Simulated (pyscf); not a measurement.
# Four-centre exchange: GeH₄ + BH₃ → GeH₄ + BH₃

Gas phase, singlet surface, charge 0. Bonds broken: Ge1–H7, H2–B6. Bonds formed: Ge1–H2, B6–H7. Single points on ωB97X-D3(BJ)/def2-SVP structures (PySCF, gas phase). MP2 and CC: frozen core, UHF for open shells. ΔMP2 is the change of the MP2 total energy from the triple- to the quadruple-zeta basis.

Transition state (Å):

```xyz
9

Ge    -1.1225    -0.7984    -0.2006
H     -1.1209     1.0416     0.1902
H     -0.1492    -1.9585    -0.4690
H     -2.3172    -0.8296    -1.1541
H     -1.5637    -0.9127     1.2683
B     -0.1326     1.1591    -0.5740
H      0.0807     0.1514    -1.2904
H     -0.5308     1.9663    -1.3822
H      0.8488     1.3544     0.1052
```

One imaginary mode, 294i cm⁻¹; descent along it reached the two sides named, in the forms told below.

```json
[
 {"bond": "Ge1–H7", "change": "breaks", "reactant side (Å)": "1.645", "saddle": "1.881", "product side": "2.302"},
 {"bond": "H2–B6", "change": "breaks", "reactant side (Å)": "1.221", "saddle": "1.255", "product side": "1.357"},
 {"bond": "Ge1–H2", "change": "forms", "reactant side (Å)": "2.301", "saddle": "1.881", "product side": "1.645"},
 {"bond": "B6–H7", "change": "forms", "reactant side (Å)": "1.357", "saddle": "1.255", "product side": "1.221"}
]
```

Electronic energies relative to the separated reactants (kJ/mol):

| level | barrier | reaction energy | reverse barrier |
|---|---|---|---|
| ωB97X-D3(BJ)/def2-TZVP | -32.2 | 0.0 | -32.2 |
| PBE/def2-TZVP | -56.8 | 0.0 | -56.8 |
| r²SCAN/def2-TZVP | -48.0 | 0.0 | -48.0 |
| B3LYP-D3(BJ)/def2-TZVP | -23.1 | 0.0 | -23.1 |
| PBE0-D3(BJ)/def2-TZVP | -51.8 | 0.0 | -51.8 |
| M06-2X/def2-TZVP | -35.9 | 0.0 | -35.9 |
| ωB97M-D3(BJ)/def2-TZVP | -27.3 | 0.0 | -27.3 |
| HF/def2-TZVP | 58.2 | 0.0 | 58.2 |
| MP2/def2-QZVPP | -27.1 | 0.0 | -27.1 |
| CCSD/def2-TZVPP | -13.2 | 0.0 | -13.2 |
| CCSD(T)/def2-TZVPP | -23.9 | 0.0 | -23.9 |
| CCSD(T)/def2-TZVPP + ΔMP2(QZVPP) | -23.0 | 0.0 | -23.0 |

With CCSD(T)/def2-TZVPP + ΔMP2(QZVPP) energies and thermal terms (ideal gas, 1 atm, RRHO with modes under 100 cm⁻¹ raised to 100, one conformer, R ln 2 for chiral ones without a mode under 150 cm⁻¹), in kJ/mol:

```
T (K)    ΔH‡    ΔG‡   ΔH   ΔG
-----  -----  -----  ---  ---
298    -13.2   23.4  0.0  0.0
600    -14.0   61.0  0.0  0.0
900    -13.0   98.3  0.0  0.0
1200   -11.3  135.2  0.0  0.0
```

On the reactant side the descent ends in an adduct with a B–Ge, B–H contact, 42.4 kJ/mol under the separated species and 10.2 kJ/mol under the saddle at ωB97X-D3(BJ)/def2-TZVP. On the product side the descent ends in an adduct with a B–Ge, B–H contact, 42.4 kJ/mol under the separated species and 10.2 kJ/mol under the saddle at ωB97X-D3(BJ)/def2-TZVP. At ωB97X-D3(BJ), B3LYP-D3(BJ), M06-2X, ωB97M-D3(BJ), MP2, CCSD, CCSD(T), CCSD(T) the saddle lies under the separated reactants, which points to a path from their complex (located at ωB97X-D3(BJ) alone). At PBE, r²SCAN, PBE0-D3(BJ) this geometry also lies under the separated reactants, and by more than the ωB97X-D3(BJ) adduct does; the adduct's energy was not computed at these levels, so their barrier from the complex is not known. At ωB97X-D3(BJ), B3LYP-D3(BJ), M06-2X, ωB97M-D3(BJ), MP2, CCSD, CCSD(T), CCSD(T) the saddle lies under the separated products, which points to a path from their complex (located at ωB97X-D3(BJ) alone). The exchange is symmetric, so the same holds for the reverse direction at every level. What is counted as formed (B–H) is already present as a longer contact in the reactant adduct; forming that adduct is a step of its own. What is counted as broken (B–H) persists as a longer contact in the product adduct; parting that adduct is a step of its own. One saddle was located; it need not be the lowest between these sides. The CCSD(T) − MP2 part came from the unnamed code, without density fitting, on the same reference. The frozen core leaves the outer d or s,p core shells of the metals and heavy elements correlated in the MP2 and CC values, and def2-TZVPP describes them poorly, which can shift differences by a few kcal/mol. Elements up to Kr have no core potential and no relativistic terms here.
